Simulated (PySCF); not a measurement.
Gas-phase reaction: CH₃SiH₃ + 2 HCl + 3 C₄H₈ (1-butene) → CH₃SiHCl₂ + 4 C₃H₇ (n-propyl)

Method: PySCF energies (xtb for GFN2) plus ideal-gas RRHO corrections (1 bar). S°(298 K) at PBE0/def2-TZVP differs from the NASA 1993 table for C₄H₈ (1-butene) (-15 J/mol/K); whether the harmonic model or the table's entry is off was not settled. † marks an energy on the PBE0/def2-TZVP geometry and frequencies; other levels use their own. Open shells (unrestricted): C₃H₇ (n-propyl) (multiplicity 2); the rest are closed-shell singlets. GFN2 has no spin-polarisation term. No R ln 2 is added for the mirror-image form of C₃H₇ (n-propyl). The harmonic model lacks anharmonicity and excited electronic states, which grow with temperature; levels with a mode under 35 cm⁻¹ are left out. Internal rotation in CH₃SiH₃, C₄H₈ (1-butene), CH₃SiHCl₂, C₃H₇ (n-propyl) is treated as a harmonic vibration of one conformer, which makes the entropy rough. Warning, point group unlike the PBE0 one: C₃H₇ (n-propyl) (GFN2-xTB).

ΔH° and ΔS° at 298 K: BLYP/def2-TZVP† 225 kJ, -25 J/K; GFN2-xTB 392 kJ, 5 J/K; HF/def2-TZVP† 6 kJ, -25 J/K.

**Question.** With the heat capacities included, give log10 K (1 bar) at 600, 800, 1000, 1200, 1400 K from BLYP/def2-TZVP†, GFN2-xTB, HF/def2-TZVP†.

**Answer.** 
```
T (K)  BLYP/def2-TZVP†  GFN2-xTB  HF/def2-TZVP†
-----  ---------------  --------  -------------
600              -20.8     -33.7           -1.6
800              -15.7     -25.1           -1.4
1000             -12.7     -19.9           -1.2
1200             -10.7     -16.4           -1.1
1400              -9.2     -13.9           -1.0
```
